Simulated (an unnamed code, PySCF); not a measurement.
Species: C4H6, charge 0, singlet. C4H6 (cyclobutene, SMILES C1=CCC1).
B3LYP-D3(BJ)/def2-TZVP minimum from the unnamed code:
```
C
H 1 1.0921
H 1 1.0921 2 108.70
C 1 1.5154 2 115.86 3 -132.52
C 4 1.3350 1 94.44 2 -115.44
H 5 1.0824 4 133.44 1 -180.00
H 4 1.0824 5 133.44 6 0.00
C 5 1.5154 6 132.12 4 -180.00
H 8 1.0921 5 115.86 6 -64.56
H 8 1.0921 9 108.70 5 -132.52
```
Charge 0, spin multiplicity 1.

Wanted: enthalpy of formation at 298 K (by atomisation, with ideal-gas terms from PySCF's Hessian at B3LYP-D3(BJ)/def2-TZVP and the atoms' measured values of the G2/97 table; no spin-orbit terms), in kJ/mol. Radicals and triplets start from unrestricted determinants; spin-orbit coupling is neglected. CBS(X,Y): correlation extrapolated as X^-3, Hartree-Fock from the larger set (Q,5: extrapolated as (X+1)exp(-9√X)). A bracket is a step between two methods taken in the basis named. Functionals run without relativity, which enters their misses. Double hybrids freeze cores in their MP2 part. '+ core + X2C': CCSD(T) terms for core correlation (cc-pwCVTZ) and scalar relativity (cc-pVTZ-DK). Where a partner has so few electrons that a lower coupled-cluster level is exact, that level stands in.

Measured: 37.5 kcal/mol, 156.9 kJ/mol (Active Thermochemical Tables 1.112 (ions: stationary electron), as tabulated in the package chemicals); atomic spin-orbit terms, which the calculations lack, would raise the computed values.

Question: How far off this value is PBE/def2-TZVPD (unnamed code), in which direction, and which of these levels come nearer: r2SCAN/def2-TZVPD, B3LYP/def2-TZVPD, B2PLYP/def2-TZVPD, CCSD(T)/CBS(cc-pVQZ,cc-pV5Z) + core + X2C?

Answer: PBE gives 68.3 kJ/mol, 88.6 kJ/mol below it. Errors of the others: r2SCAN/def2-TZVPD (unnamed code) 5.2; B3LYP/def2-TZVPD (unnamed code) 37.5; B2PLYP/def2-TZVPD (unnamed code) 58.1; CCSD(T)/CBS(cc-pVQZ,cc-pV5Z) + core + X2C (unnamed code) 4.5; CCSD(T)/CBS(cc-pVQZ,cc-pV5Z) + [CCSDT(Q) - CCSD(T)]/cc-pVDZ + core + X2C (unnamed code) 2.3 kJ/mol. Nearer than PBE: r2SCAN/def2-TZVPD, B3LYP/def2-TZVPD, B2PLYP/def2-TZVPD, CCSD(T)/CBS(cc-pVQZ,cc-pV5Z) + core + X2C, CCSD(T)/CBS(cc-pVQZ,cc-pV5Z) + [CCSDT(Q) - CCSD(T)]/cc-pVDZ + core + X2C.
